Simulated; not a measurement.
The same path of C$_{3}$H$_{4}$O$_{2}$ (9 atoms, charge 0, multiplicity 1) was run twice with different band settings. The coordinate that changes most is the dihedral H6–C2–C3–H7.

The calculation used RKS PBE-D4/def2-SVP.

Relaxed end points:

```xyz
9
Properties=species:S:1:pos:R:3
O 0.612 -0.321 1.896
C 1.041 -0.142 0.774
C 0.179 -0.273 -0.470
C -1.163 0.443 -0.326
O -1.709 1.039 -1.227
H 2.118 0.153 0.593
H -0.069 -1.356 -0.568
H 0.688 0.047 -1.399
H -1.608 0.363 0.710
```

```xyz
9
Properties=species:S:1:pos:R:3
O 0.919 0.504 1.724
C 0.987 -0.287 0.805
C 0.246 -0.093 -0.507
C -1.213 0.312 -0.298
O -2.125 -0.071 -0.996
H 1.603 -1.234 0.883
H 0.311 -0.964 -1.188
H 0.726 0.777 -1.014
H -1.365 1.012 0.575
```

Common settings: movable images 5; climbing image yes; spring 5.0 eV/Å²; optimiser quadratic models (default); start path through a guess of the saddle point; iteration limit 60; end points relaxed.

| run | force threshold |
| --- | --- |
| 1 | 0.05 eV/Å |
| 2 | 0.5 eV/Å |

**Question.** What does each run give, and how far can it be trusted?

**Answer.** Run 1: converged after 8 iterations, highest image 0.032 eV above the first end. A vibrational analysis at the climbing image gives one clearly imaginary mode, 87i cm⁻¹: a first-order saddle point.
Run 2: converged after 5 iterations, highest image 0.037 eV above the first end. The threshold of 0.5 eV/Å is loose, so the images may lie well off the minimum-energy path. The order of the stationary point at the top wasn't checked.

Wall-clock times: PBE-D4/def2-SVP vibrational analysis, 74 s; PBE-D4/def2-SVP relaxation (2 runs, 9 atoms), 60 to 88 s each; PBE-D4/def2-SVP path search (2 runs, 9 atoms), 62 to 98 s each. They ran on one thread of Arm Neoverse V2. Launch command: `dft run input.yaml --threads 1 --pin off --max-ram 2048MiB --backend cpu --events-out ev --progress --plain --runs-dir out`. The times give a sense of scale, and aren't a controlled comparison. The hosts were shared, and the program was a development build.
